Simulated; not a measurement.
# Antifluorite Na2Se

All values below come from PBE-D4 (PAW).

Settings: plane-wave cutoff 500 eV, 10×10×10 k mesh, Fermi–Dirac smearing 0.05 eV, scalar-relativistic PAW data made under PBE.

Cell: relaxed at this level.

```
Property                                              Value
------------------------------  ---------------------------
equilibrium volume per atom                   26.08 Å³/atom
equilibrium lattice constant a                      6.789 Å
band gap                        2.09 eV (on the SCF k mesh)
```

Spin–orbit coupling is not included.

Computing time: about 22 core-seconds (a rough figure).
